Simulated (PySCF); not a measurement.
Cartesian coordinates (Å):
SMILES: [F]
```xyz
1

F      0.0000     0.0000     0.0000
```
Charge 0, spin multiplicity 2.

Q: Estimate the dipole moment, total energy and highest occupied spin orbital that TPSSh-D3(BJ)/def2-TZVP (PySCF) returns for this input.

A: 
```
Property                             Value
-----------------------------  -----------
dipole moment                       0.00 D
total energy                   -99.7660 Ha
highest occupied spin orbital    -11.25 eV
```
